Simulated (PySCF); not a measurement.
# r2SCAN/def2-SVPD run of C2H2S (ethynethiol)

Aim: the vertical ionisation energy of C2H2S (ethynethiol) at r2SCAN/def2-SVPD, from 2 runs. Input form: a Python script.

The results are computed with PySCF 2.14.0.

2 further runs of the same task are left out: 2 set aside as unsound or not needed. Runs told in other sessions of the task aren't counted.

### Step 1. The structure to begin with

C2H2S has 5 atoms, charge 0, and is taken as a singlet. SMILES: `C#CS`. The shape is that of a PBE0-D4/def2-TZVP optimisation.

Bond lengths: C1–C2 1.204 Å, C2–S3 1.679 Å, C1–H4 1.064 Å, S3–H5 1.346 Å. Angles: C1–C2–S3 175.2°, C2–C1–H4 179.3°, C2–S3–H5 96.7°.

### Step 2. The energy at r2SCAN/def2-SVPD

Input file input.xyz:

```xyz
5

C     -1.196800    -0.342000     0.001900
C      0.000700    -0.223700     0.026100
S      1.678900    -0.197600     0.083400
H     -2.256800    -0.433400    -0.021800
H      1.823900     1.123100    -0.131000
```

Input file run.py:

```python
# C#CS
from pyscf import gto, dft

mol = gto.M(
    atom='input.xyz',
    basis='def2-svpd',
    spin=0,
    charge=0,
    max_memory=1860,
    verbose=3,
)

myscf = dft.RKS(mol)
myscf.xc = 'r2scan'
myscf.conv_tol = 1e-10
myscf.grids.level = 5
myscf.kernel()
if not myscf.converged:
    myscf = myscf.newton().run(myscf.mo_coeff, myscf.mo_occ)

e_tot = myscf.e_tot
print('Final energy', e_tot)
```

Started as:

```
$ OMP_NUM_THREADS=1 python run.py
```

What it wrote:

```text
converged SCF energy = -475.268861742046
Final energy -475.2688617420464
```

Wall time 21 s (1 thread of Arm Neoverse V2, shared host); peak memory 0.45 GiB.

### Step 3. The doublet cation

Input file job.py:

```python
from pyscf import gto, dft

mol = gto.M(
    atom=[
    ('C', (-1.196800, -0.342000, 0.001900)),
    ('C', (0.000700, -0.223700, 0.026100)),
    ('S', (1.678900, -0.197600, 0.083400)),
    ('H', (-2.256800, -0.433400, -0.021800)),
    ('H', (1.823900, 1.123100, -0.131000)),
],
    basis='def2-svpd',
    max_memory=1860,
    spin=1,
    charge=1,
    verbose=3,
)

mf = dft.UKS(mol, xc='r2scan')
mf.grids.level = 5
mf.conv_tol = 1e-10
mf.kernel()
if not mf.converged:
    mf = mf.newton().run(mf.mo_coeff, mf.mo_occ)

e_final = mf.e_tot
print('E(%s) = %.9f' % ('R2SCAN', e_final))
```

Started as:

```
$ OMP_NUM_THREADS=1 python job.py
```

What it wrote:

```text
WARN: HOMO -0.275218755223618 >= LUMO -0.275218755223619

converged SCF energy = -474.928103875905  <S^2> = 0.76433273  2S+1 = 2.0142817
E(R2SCAN) = -474.928103876
```

Wall time 53 s (1 thread of Arm Neoverse V2, shared host); peak memory 0.47 GiB.

### Step 4. What came out

At r2SCAN/def2-SVPD:

| quantity | value |
| --- | --- |
| singlet C2H2S: total energy | -475.26886 Eh |
| singlet C2H2S: dipole moment | 0.85 D |
| singlet C2H2S: HOMO energy | -6.10 eV |
| singlet C2H2S: LUMO energy | -0.97 eV |
| singlet C2H2S: HOMO–LUMO gap | 5.13 eV |
| doublet cation: total energy | -474.92810 Eh |
| doublet cation: HOMO energy (highest over α and β) | -14.20 eV |
| doublet cation: LUMO energy (lowest over α and β) | -12.41 eV |
| doublet cation: ⟨S²⟩ | 0.764 |
| vertical ionisation energy (to the doublet cation) | 9.272 eV |

**Reading.** Removing an electron at fixed nuclei costs 9.27 eV (895 kJ/mol). −ε(HOMO) before ionisation, 6.10 eV, is 3.17 eV below this ionisation energy.
